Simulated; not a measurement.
We consider rock-salt ScN, described by PBE (plane waves, PAW).

Settings: plane-wave cutoff 500 eV, 10×14×1 k mesh (along the axes of the cell as run), Fermi–Dirac smearing 0.05 eV, scalar-relativistic PAW data made under PBE.

Problem. Predict the surface energy of the (110) face and work function of the (110) face.

Solution. 
- surface energy of the (110) face = 2.63 J/m²
- work function of the (110) face = 3.20 eV

The slab of 16 atoms is relaxed and unreconstructed.

The result took around 22 core-minutes (rough).

The program is a first-principles code.
